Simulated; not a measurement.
We consider 1T (CdI2-type) HfSe2, described by PBE-D3(BJ) (PAW).

Settings: plane-wave cutoff 520 eV, 12×12×6 k mesh (along the axes of the cell as run), Fermi–Dirac smearing 0.01 eV, scalar-relativistic PAW data made under PBE.

A third-order Birch–Murnaghan fit to the energies gives V0 = 24.285 Å³/atom, B0 = 31.8 GPa, B′ = 9.7.

```
V (Å³/atom)  P (GPa)
-----------  -------
23.315             ?
23.801             ?
24.286        -0.003
24.772             ?
25.258        -1.015
```

Question: Estimate the withheld pressures from this fit; the answers are the runs' own values.

Answer: 
- 23.315, P (GPa): 1.565
- 23.801, P (GPa): 0.709
- 24.772, P (GPa): -0.574

The formula P = (3/2) B0 (x^(7/3) − x^(5/3)) [1 + (3/4)(B′ − 4)(x^(2/3) − 1)] with x = V0/V meets the computed pressures within 0.02 GPa when these rounded values are put in.

Shape and atoms are relaxed at each volume.

Note: the bulk modulus comes from volumes at which shape and atoms were relaxed.

Spin–orbit coupling is not included.

Computed values are for the static lattice.

Computing time: about 4 core-minutes (a rough figure).
